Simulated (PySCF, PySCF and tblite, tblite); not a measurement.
# C₃H₈S: conformers and averaged spectra, part 4 of 4

PySCF and tblite. Atoms count from 0. Earlier steps stand in the parts before.

### 26 Single-point energy, conformer 1: PBE0/def2-TZVP in water

The job: settings as JSON, then the geometry in Å.

```
{"job": {"xc": "PBE0", "basis": "def2-TZVP", "solvent": "water", "kind": "sp"}, "charge": 0, "multiplicity": 1}
C     -1.430742    -0.405216    -0.448346
C     -0.768571     0.487601     0.584553
S      0.699778     1.377277    -0.002871
C      1.867887     0.013444    -0.177340
H     -2.339571    -0.871590    -0.034825
H     -0.762405    -1.218276    -0.770686
H     -1.712519     0.172210    -1.341279
H     -1.455894     1.285862     0.906585
H     -0.498136    -0.078833     1.491867
H      2.827903     0.456199    -0.478816
H      2.012365    -0.515144     0.778158
H      1.561101    -0.704219    -0.952953
```

What it wrote:

```text
coarse grid: 9848 points
cycle   1  E = -517.0799939920  dE =  8.608e-02  |g| = 2.955e-01  |ddm| = 2.314e+00
cycle   2  E = -517.0808268138  dE = -8.328e-04  |g| = 2.991e-01  |ddm| = 5.314e-01
cycle   3  E = -517.1035530139  dE = -2.273e-02  |g| = 3.382e-02  |ddm| = 2.303e-01
cycle   4  E = -517.1037956704  dE = -2.427e-04  |g| = 1.598e-02  |ddm| = 4.094e-02
cycle   5  E = -517.1038533511  dE = -5.768e-05  |g| = 3.202e-03  |ddm| = 1.488e-02
cycle   6  E = -517.1038553054  dE = -1.954e-06  |g| = 1.006e-03  |ddm| = 2.840e-03
final grid: 88352 points
cycle   7  E = -517.0975380996  dE = -3.684e-05  |g| = 9.121e-03  |ddm| = 3.910e-02
cycle   8  E = -517.0975286994  dE =  9.400e-06  |g| = 1.079e-02  |ddm| = 1.197e-02
cycle   9  E = -517.0975561284  dE = -2.743e-05  |g| = 5.150e-04  |ddm| = 6.879e-03
cycle  10  E = -517.0975561869  dE = -5.855e-08  |g| = 1.670e-04  |ddm| = 4.323e-04
cycle  11  E = -517.0975561934  dE = -6.477e-09  |g| = 4.401e-05  |ddm| = 1.470e-04
cycle  12  E = -517.0975561939  dE = -4.582e-10  |g| = 1.243e-05  |ddm| = 3.971e-05
converged SCF energy = -517.0975561939
```

Wall time 5.5 s (1 thread of Arm Neoverse V2, shared host); peak memory 0.79 GiB.

Key values: HOMO -6.38 eV, LUMO 1.07 eV; dipole 2.31 D.

### 27 Shieldings, conformer 2: PBE0/pcSseg-1 in water

The job: settings as JSON, then the geometry in Å.

```
{"job": {"xc": "PBE0", "basis": "pcSseg-1", "solvent": "water", "kind": "nmr", "pop": false}, "charge": 0, "multiplicity": 1}
C     -2.007393     0.056928    -0.012945
C     -0.542977    -0.198506    -0.315481
S      0.464716     1.191162     0.273653
C      2.096159     0.615785    -0.230014
H     -2.362298     0.970036    -0.514123
H     -2.173377     0.178788     1.068466
H     -2.626469    -0.784162    -0.359440
H     -0.198434    -1.123555     0.176854
H     -0.384527    -0.321056    -1.400294
H      2.360152    -0.334270     0.260590
H      2.162266     0.493752    -1.322231
H      2.819990     1.381816     0.080969
```

What it wrote:

```text
coarse grid: 9848 points
cycle   1  E = -516.9592252974  dE =  1.024e-01  |g| = 2.655e-01  |ddm| = 2.890e+00
cycle   2  E = -516.9622608411  dE = -3.036e-03  |g| = 2.568e-01  |ddm| = 4.931e-01
cycle   3  E = -516.9792281628  dE = -1.697e-02  |g| = 2.536e-02  |ddm| = 2.073e-01
cycle   4  E = -516.9793639519  dE = -1.358e-04  |g| = 1.237e-02  |ddm| = 4.015e-02
cycle   5  E = -516.9793984982  dE = -3.455e-05  |g| = 2.557e-03  |ddm| = 1.503e-02
cycle   6  E = -516.9793998072  dE = -1.309e-06  |g| = 9.328e-04  |ddm| = 2.347e-03
final grid: 88352 points
cycle   7  E = -517.0059782270  dE = -1.586e-05  |g| = 7.849e-03  |ddm| = 1.916e-02
cycle   8  E = -517.0059721198  dE =  6.107e-06  |g| = 9.303e-03  |ddm| = 1.291e-02
cycle   9  E = -517.0059934026  dE = -2.128e-05  |g| = 2.910e-04  |ddm| = 7.108e-03
cycle  10  E = -517.0059934209  dE = -1.830e-08  |g| = 1.179e-04  |ddm| = 3.094e-04
cycle  11  E = -517.0059934241  dE = -3.282e-09  |g| = 1.818e-05  |ddm| = 9.243e-05
cycle  12  E = -517.0059934242  dE = -7.799e-11  |g| = 6.566e-06  |ddm| = 1.938e-05
converged SCF energy = -517.0059934242

GIAO shielding tensors (ppm)
atom      isotropic    diamagn.    paramagn.     s11        s22        s33       span
  0 C      170.310     246.106     -75.796    159.145    164.123    187.663     28.518
  1 C      149.877     250.923    -101.046    125.573    152.590    171.468     45.895
  2 S      575.657    1057.654    -481.997    429.500    489.489    807.983    378.483
  3 C      164.612     249.714     -85.102    149.359    157.777    186.699     37.340
  4 H       30.161      28.679       1.482     25.735     28.491     36.258     10.523
  5 H       30.164      28.965       1.199     25.724     28.516     36.252     10.528
  6 H       29.781      27.856       1.925     25.096     26.805     37.443     12.347
  7 H       28.777      31.774      -2.996     23.667     28.029     34.636     10.969
  8 H       28.800      31.428      -2.628     23.702     28.067     34.630     10.928
  9 H       29.085      29.687      -0.603     23.967     26.853     36.434     12.466
 10 H       29.083      29.338      -0.255     23.938     26.865     36.445     12.507
 11 H       29.321      28.152       1.169     24.257     26.058     37.648     13.391
```

Run time: 6 s. Hardware: 1 thread of Arm Neoverse V2, shared host; peak memory 0.62 GiB.

Key values: HOMO -6.41 eV, LUMO 1.01 eV; dipole 2.31 D.

### 28 Single-point energy, conformer 2: PBE0/def2-TZVP in water

The job, as its differences from that of step 27:

```diff
@@ -1,2 +1,2 @@
-{"job": {"xc": "PBE0", "basis": "pcSseg-1", "solvent": "water", "kind": "nmr", "pop": false}, "charge": 0, "multiplicity": 1}
+{"job": {"xc": "PBE0", "basis": "def2-TZVP", "solvent": "water", "kind": "sp"}, "charge": 0, "multiplicity": 1}
 C     -2.007393     0.056928    -0.012945
```

What it wrote:

```text
coarse grid: 9848 points
cycle   1  E = -517.0812987982  dE =  8.841e-02  |g| = 2.894e-01  |ddm| = 2.321e+00
cycle   2  E = -517.0834664295  dE = -2.168e-03  |g| = 2.843e-01  |ddm| = 5.400e-01
cycle   3  E = -517.1040867765  dE = -2.062e-02  |g| = 2.858e-02  |ddm| = 2.112e-01
cycle   4  E = -517.1042411511  dE = -1.544e-04  |g| = 1.543e-02  |ddm| = 3.777e-02
cycle   5  E = -517.1042967598  dE = -5.561e-05  |g| = 2.926e-03  |ddm| = 1.556e-02
cycle   6  E = -517.1042984084  dE = -1.649e-06  |g| = 1.080e-03  |ddm| = 3.185e-03
final grid: 88352 points
cycle   7  E = -517.0975056199  dE = -3.660e-05  |g| = 9.156e-03  |ddm| = 3.559e-02
cycle   8  E = -517.0974979428  dE =  7.677e-06  |g| = 1.049e-02  |ddm| = 1.219e-02
cycle   9  E = -517.0975235562  dE = -2.561e-05  |g| = 4.779e-04  |ddm| = 6.950e-03
cycle  10  E = -517.0975236042  dE = -4.800e-08  |g| = 1.868e-04  |ddm| = 4.067e-04
cycle  11  E = -517.0975236125  dE = -8.241e-09  |g| = 3.445e-05  |ddm| = 1.340e-04
cycle  12  E = -517.0975236127  dE = -2.623e-10  |g| = 9.360e-06  |ddm| = 3.543e-05
converged SCF energy = -517.0975236127
```

Run time: 5.4 s. Hardware: 1 thread of Arm Neoverse V2, shared host; peak memory 0.78 GiB.

Key values: HOMO -6.35 eV, LUMO 0.84 eV; dipole 2.30 D.

### 29 Boltzmann average: properties at PBE0/pcSseg-1 in water

The job: settings as JSON, then the geometry in Å.

```
{"job": {"study": "conf", "smiles": "CCSC", "search": {"seed": 3863, "n_embed": 90, "ff_keep": 14, "window": 4.0, "nmax": 5, "temps": [150, 200, 250, 298.15, 400], "t_ref": 298.15, "order": 0.0005, "geom": true}, "level": {"nmr": {"xc": "PBE0", "basis": "pcSseg-1", "solvent": "water"}, "sp": {"xc": "PBE0", "basis": "def2-TZVP", "solvent": "water"}}, "kind": "conf"}, "charge": 0, "multiplicity": 1}
C     -1.430742    -0.405216    -0.448346
C     -0.768571     0.487601     0.584553
S      0.699778     1.377277    -0.002871
C      1.867887     0.013444    -0.177340
H     -2.339571    -0.871590    -0.034825
H     -0.762405    -1.218276    -0.770686
H     -1.712519     0.172210    -1.341279
H     -1.455894     1.285862     0.906585
H     -0.498136    -0.078833     1.491867
H      2.827903     0.456199    -0.478816
H      2.012365    -0.515144     0.778158
H      1.561101    -0.704219    -0.952953
```

What it wrote:

```text
conformer  sym    E(xTB)   E(DFT)   G(298.15 K)  weight  dipole/D
    1     C1      0.000    0.000    0.000   0.6976    2.313
    2     Cs      0.805    0.216    0.495   0.3024    2.302

mean shielding (ppm) by class
class atoms           150 K      200 K      250 K   298.15 K      400 K
  0 C  0             169.62    169.643    169.658    169.668     169.68
  1 C  1            151.854    151.787    151.744    151.716     151.68
  2 S  2            563.479    563.895    564.158    564.331    564.551
  3 C  3            167.005    166.924    166.872    166.838    166.794
  4 H  4,5,6         30.028     30.029     30.029     30.029     30.029
  5 H  7,8           28.854     28.851      28.85     28.849     28.848
  6 H  9,10,11       29.179     29.178     29.178     29.178     29.178
```

It took 23 s on 1 thread of Arm Neoverse V2, shared host. This counts the runs that the step sums up.

Against the first level, at 298 K (shifts, ppm; largest changes first):

```csv
atoms,PBE0/pcSseg-1,PBE0/pcSseg-1 in water,change
S2,-51,-69,-18
C0,15.0,15.8,+0.8
C1,33.5,33.8,+0.3
C3,18.9,18.7,-0.3
"H7, H8",2.23,2.39,+0.16
"H9, H10, H11",1.92,2.06,+0.14
"H4, H5, H6",1.18,1.21,+0.03
```

Weights: from PBE0/def2-TZVP energies 1: 65 %, 2: 35 %; from PBE0/def2-TZVP in water energies 1: 70 %, 2: 30 % (with a dispersion term where the level has one and the same thermal terms, so they don't follow from the SCF energies alone). Times: 23 s and 23 s.

### 30 Summary of results

This closing draws on all 4 parts.

```
                           quantity                                                value
                         conformers  2; the first in weight is no. 1 (C1), 65 % at 298 K
            root-mean-square dipole                                               1.60 D
averaged ¹³C shifts (PBE0/pcSseg-1)                                 33.5, 18.9, 15.0 ppm
 averaged ¹H shifts (PBE0/pcSseg-1)                                 2.23, 1.92, 1.18 ppm
```

Conformer 1 leads with 65 % at 298 K, and its share goes from 66 % at 150 K to 65 % at 400 K. Among conformers over 5 %, C3 differs by 3.2 ppm, while the average moves by 0.0 ppm from 150 to 400 K. Between PBE0/pcSseg-1 and PBE0/pcSseg-1 in cyclohexane, S2 changes most, by 7 ppm; the energies behind both averages, dispersion terms included where typed, rank the same conformer first. Between PBE0/pcSseg-1 and PBE0/pcSseg-1 in chloroform, S2 changes most, by 13 ppm; the energies behind both averages, dispersion terms included where typed, rank the same conformer first. Going from PBE0/pcSseg-1 to PBE0/pcSseg-1 in acetone moves S2 most, by 17 ppm; the energies behind both averages, dispersion terms included where typed, rank the same conformer first. Going from PBE0/pcSseg-1 to PBE0/pcSseg-1 in water moves S2 most, by 18 ppm; the energies behind both averages, dispersion terms included where typed, rank the same conformer first.
